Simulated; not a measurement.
Spin states of NaCl, started from a rough parent molecule geometry. Each multiplicity (1, 3) was relaxed separately, from its own r2SCANh/def2-TZVP geometry; that of the singlet:

```xyz
2

Na    -0.7075    -0.6473    -0.6896
Cl     0.7075     0.6473     0.6896
```

Charge 0. Energies are electronic, without zero-point terms. Runs at multiplicity 5 are not shown (unconverged, doubtful or too high), so this orders the listed states alone. The multiplicity alone is fixed; the spatial state is the one that the search reached.

Results with frozen-core CCSD(T)/def2-TZVP (restricted for the singlet, unrestricted otherwise):

```
state    ΔE (kcal/mol)  <S²> of the reference  point group                                                       bonding                                                        Hessian
-------  -------------  ---------------------  -----------  ------------------------------------------------------------  -------------------------------------------------------------
singlet            0.0                   0.00          C∞v                                                    same bonds                                                        minimum
triplet           91.9                   2.01          C∞v  separated Na + Cl (closest contact Na···Cl 5.1 Å), [Cl].[Na]  shallow minimum of a very loose contact (lowest mode 11 cm⁻¹)
```

- singlet: Distances (Å): Na1–Cl2 2.361.
- triplet: Shortest distance (Å): Na1···Cl2 5.10.

Frozen core orbitals: 6, fewer than the noble-gas cores hold.
triplet: Which piece holds the spin is not read from the run.
triplet: Distances between the pieces and their soft modes are only loosely converged.
